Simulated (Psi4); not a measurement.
# C3H5NO (methoxyacetonitrile) at HF/STO-3G

Aim: the vertical ionisation energy of C3H5NO (methoxyacetonitrile) at HF/STO-3G, from 2 runs. 

Program for the calculation: Psi4 1.11.

4 further runs of the same task are left out: 3 that didn't finish, 1 set aside as unsound or not needed.

### Step 1. The structure to begin with

The species is C3H5NO (10 atoms), meant as a singlet with charge 0. As SMILES, `COCC#N`. The shape is that of a PBE0-D4/def2-TZVP optimisation. This is one conformer, not always the lowest.

Bond lengths: C1–O2 1.410 Å, O2–C3 1.392 Å, C3–C4 1.471 Å, C4–N5 1.149 Å, C1–H6 1.089 Å, C1–H7 1.096 Å, C1–H8 1.098 Å, C3–H9 1.092 Å, C3–H10 1.100 Å. Some angles: C1–O2–C3 113.3°, O2–C3–C4 113.0°, C3–C4–N5 179.1°, O2–C1–H6 106.8°, O2–C1–H7 111.5°, O2–C1–H8 111.1°, O2–C3–H9 107.5°, O2–C3–H10 111.9°, C4–C3–H9 108.5°, C4–C3–H10 107.8°.

### Step 2. A single-point energy at HF/STO-3G

Input file calc.inp:

```
memory 2200 MB

molecule {
  0 1
  C     -1.341100     0.199110     0.152100
  O     -0.473260    -0.302690    -0.840000
  C      0.797320    -0.604320    -0.357810
  C      1.540660     0.584770     0.085690
  N      2.106760     1.520210     0.439110
  H     -2.304540     0.364860    -0.326950
  H     -0.975200     1.147050     0.563190
  H     -1.463610    -0.521860     0.970710
  H      1.353170    -1.076370    -1.170700
  H      0.759830    -1.310760     0.484670
  symmetry c1
}

set globals {
  basis         STO-3G
  puream        true
  e_convergence 1e-09
  d_convergence 1e-08
  scf_type      pk
}

e_tot, wfn = energy("scf", return_wfn=True)
oeprop(wfn, "DIPOLE", "QUADRUPOLE", "LOWDIN_CHARGES", title="SCF")
print_variables()
```

The run is started by

```sh
$ psi4 -n 1 calc.inp calc.out
```

calc.out:

```text
[...]
  Running in c1 symmetry.
[...]
  Nuclear repulsion =  160.882146467237931
[...]
  Multiplicity = 1
[...]
  Nalpha       = 19
  Nbeta        = 19
[...]
    Number of basis functions: 30
[...]
   @RHF iter   1:  -242.50790008101788   -3.32468e+00   1.74623e-02 ADIIS/DIIS
[...]
   @RHF iter  12:  -242.67401500809936   -5.68434e-13   6.44931e-09 DIIS
[...]
    Orbital Energies [Eh]
    ---------------------
    Doubly Occupied:
       1A    -20.306431     2A    -15.362521     3A    -11.164491
       4A    -11.111637     5A    -11.067374     6A     -1.349800
       7A     -1.176445     8A     -0.977598     9A     -0.878322
      10A     -0.683948    11A     -0.650809    12A     -0.626657
      13A     -0.571584    14A     -0.526535    15A     -0.483813
      16A     -0.444501    17A     -0.418871    18A     -0.400681
      19A     -0.370262
[...]
  @RHF Final Energy:  -242.67401500809936
   => Energetics <=
    Nuclear Repulsion Energy =            160.8821464672379307
    One-Electron Energy =                -649.9677615086737887
    Two-Electron Energy =                 246.4116000333364980
    Total Energy =                       -242.6740150080993601
[...]
 Multipole Moments:
 ------------------------------------------------------------------------------------
     Multipole            Electronic (a.u.)      Nuclear  (a.u.)        Total (a.u.)
 ------------------------------------------------------------------------------------
 L = 1.  Multiply by 2.5417464519 to convert [e a0] to [Debye]
 Dipole X            :          4.0088332           -4.5366545           -0.5278212
 Dipole Y            :          1.6185152           -2.4505091           -0.8319939
 Dipole Z            :         -0.8741602            1.0244646            0.1503044
 Magnitude           :                                                    0.9966948
 L = 2.  Multiply by 1.3450342976 to convert [e a0^2] to [Debye ang]
 Quadrupole XX       :       -262.0423756          240.2681905          -21.7741851
 Quadrupole XY       :        -67.5867742           64.0497379           -3.5370363
[...]
```

Run time: 3.6 s. Hardware: 1 thread of Intel Xeon Platinum 8259CL at 2.50GHz (Skylake/Cascade Lake), shared host; peak memory 0.18 GiB.

### Step 3. The doublet cation: energy and gradient at UHF/STO-3G

Input file job.py:

```python
import psi4

psi4.set_memory('2200 MB')
psi4.set_num_threads(1)
psi4.set_output_file('output.dat', False)

geom = psi4.geometry("""
1 2
C     -2.53431171     0.37626337     0.28742734
O     -0.89433179    -0.57200120    -1.58736994
C      1.50671643    -1.14199929    -0.67616290
C      2.91142545     1.10505515     0.16193063
N      3.98119941     2.87278055     0.82979764
H     -4.35494944     0.68948547    -0.61784596
H     -1.84286092     2.16761035     1.06427486
H     -2.76582205    -0.98617248     1.83437605
H      2.55712070    -2.03404451    -2.21230237
H      1.43587060    -2.47697742     0.91589356
units au
symmetry c1
""")

options = {'basis': 'STO-3G', 'reference': 'uhf', 'puream': True, 'e_convergence': 1e-09, 'd_convergence': 1e-08, 'scf_type': 'pk', 'maxiter': 100}
psi4.set_options(options)

energy_value, wavefunction = psi4.gradient('hf', molecule=geom, return_wfn=True)
psi4.oeprop(wavefunction, 'LOWDIN_CHARGES', 'DIPOLE', 'MULLIKEN_CHARGES', title='HF')
print('gradient / Eh bohr^-1')
print(energy_value.np.round(6))
print(f'energy = {wavefunction.energy():.10f} Eh')
```

The run is started by

```sh
$ python job.py
```

output.dat (excerpt; [...] marks lines left out):

```text
[...]
  Running in c1 symmetry.
[...]
  Nuclear repulsion =  160.882146590897634
[...]
  Multiplicity = 2
[...]
  Nalpha       = 19
  Nbeta        = 18
[...]
    Number of basis functions: 30
[...]
   @UHF iter   1:  -242.14377664755403   -2.96056e+00   2.03195e-02 DIIS/ADIIS
[...]
   @UHF iter  26:  -242.40379832889454   -5.40012e-13   3.81623e-09 DIIS
[...]
   @S^2 Observed:                8.315640089E-01
[...]
  @UHF Final Energy:  -242.40379832889454
   => Energetics <=
    Nuclear Repulsion Energy =            160.8821465908976336
    One-Electron Energy =                -638.2360584922678299
    Two-Electron Energy =                 234.9501135724756864
    Total Energy =                       -242.4037983288945384
  UHF NO Occupations:
  HONO-2 :   17  A 1.9840082
  HONO-1 :   18  A 1.9805684
[...]
  -Total Gradient:
     Atom            X                  Y                   Z
    ------   -----------------  -----------------  -----------------
       1        0.070420474926    -0.030189641153    -0.045630777120
       2        0.035038300933     0.000186109508     0.047597382658
       3       -0.108235898239     0.034551044341    -0.019546751329
       4        0.025392339119     0.018283874991     0.011624172846
       5       -0.024565078812    -0.035976424405    -0.014043774976
       6        0.005466039133    -0.000938622048     0.003804866351
       7       -0.008693318792    -0.000675214330     0.004124805564
       8       -0.006557832917     0.005144278531     0.003579809507
       9       -0.000530416652     0.005641687570     0.008570581491
      10        0.012265391304     0.003972906996    -0.000080314992
[...]
 Multipole Moments:
[...]
  Mulliken Charges: (a.u.)
   Center  Symbol    Alpha    Beta     Spin     Total
       1     C     2.98100  3.09792 -0.11692 -0.07891
       2     O     4.45754  3.40954  1.04800  0.13292
       3     C     2.91634  3.08102 -0.16468  0.00265
       4     C     3.20821  2.71382  0.49439  0.07796
       5     N     3.31206  3.74173 -0.42967 -0.05379
       6     H     0.41476  0.40922  0.00554  0.17603
       7     H     0.43244  0.38470  0.04774  0.18286
       8     H     0.43583  0.38939  0.04644  0.17478
       9     H     0.41117  0.39555  0.01562  0.19328
      10     H     0.43067  0.37712  0.05355  0.19221
[...]
```

The script printed:

```text
gradient / Eh bohr^-1
[[ 7.04200e-02 -3.01900e-02 -4.56310e-02]
 [ 3.50380e-02  1.86000e-04  4.75970e-02]
 [-1.08236e-01  3.45510e-02 -1.95470e-02]
 [ 2.53920e-02  1.82840e-02  1.16240e-02]
 [-2.45650e-02 -3.59760e-02 -1.40440e-02]
 [ 5.46600e-03 -9.39000e-04  3.80500e-03]
 [-8.69300e-03 -6.75000e-04  4.12500e-03]
 [-6.55800e-03  5.14400e-03  3.58000e-03]
 [-5.30000e-04  5.64200e-03  8.57100e-03]
 [ 1.22650e-02  3.97300e-03 -8.00000e-05]]
energy = -242.4037983289 Eh
```

Run time: 4.8 s. Hardware: 1 thread of Intel Xeon Platinum 8259CL at 2.50GHz (Skylake/Cascade Lake), shared host; peak memory 0.18 GiB.

### Step 4. Summary of results

Level: HF/STO-3G.

```
                                          quantity          value
                      singlet C3H5NO: total energy  -242.67402 Eh
                     singlet C3H5NO: dipole moment         2.53 D
                       singlet C3H5NO: HOMO energy      -10.08 eV
                       singlet C3H5NO: LUMO energy        9.22 eV
                     singlet C3H5NO: HOMO–LUMO gap       19.29 eV
                      doublet cation: total energy  -242.40380 Eh
doublet cation: HOMO energy (highest over α and β)      -17.20 eV
 doublet cation: LUMO energy (lowest over α and β)       -4.45 eV
                              doublet cation: ⟨S²⟩          0.832
          doublet cation: largest force on an atom     5.928 eV/Å
vertical ionisation energy (to the doublet cation)       7.353 eV
```

Removing an electron at fixed nuclei costs 7.35 eV (170 kcal/mol). The negative HOMO energy of the first species, 10.08 eV, lies 2.72 eV above that difference. In a minimal basis such a difference can be off by several eV, whatever the method. Mulliken charges (doublet cation) run from -0.08 on C1 to +0.19 on H9.
